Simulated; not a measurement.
Reactions of methacrylic acid.

Gas-phase electronic energies from the program, PBE0-D4/def2-TZVP geometries. CCSD(T)/CBS adds triple-zeta CCSD(T) − MP2 to the extrapolated MP2 energy (def2 sets, frozen cores). This one scheme is used for every species. DFT in def2-TZVPP. Triplets are unrestricted, without spin–orbit coupling. One conformer a species, not always the lowest.

```
                                        reaction  ωB97X-V (kJ/mol)  CCSD(T)/CBS(def2) (kJ/mol)
         `C=C(C)C(=O)O` + H₂ → `C=CC(=O)O` + CH₄               -55                         -55
    `C=C(C)C(=O)O` + HCl → `C=C(C)C(=O)Cl` + H₂O                52                          40
                    `C=C(C)C(=O)O` → `O=C1CCCO1`               -35                         -18
    `C=C(C)C(=O)O` + CH₃SH → `CSC(=O)O` + `C=CC`                12                          13
`C=C(C)C(=O)O` → `[CH2]` (triplet) + `C=CC(=O)O`               460                         448
                 `C=C(C)C(=O)O` → `CC(=O)/C=C\O`                23                          28
                  `C=C(C)C(=O)O` → `O=CC1(O)CC1`               112                         125
```

Largest T1 diagnostic: 0.017, for `CC(=O)/C=C\O`.

Wall times of runs on species here (2 to 12 atoms): PBE0-D4/def2-TZVPP single point (14 runs), 0.05 to 5.5 s each; PBE0-D4/def2-TZVP vibrational analysis (13 runs), 0.15 s to 5.1 min each. They ran on 2 to 4 threads of various AMD EPYC, Arm Neoverse and Intel Xeon processors (where recorded). Some hosts were shared with other jobs. The program was a development build.
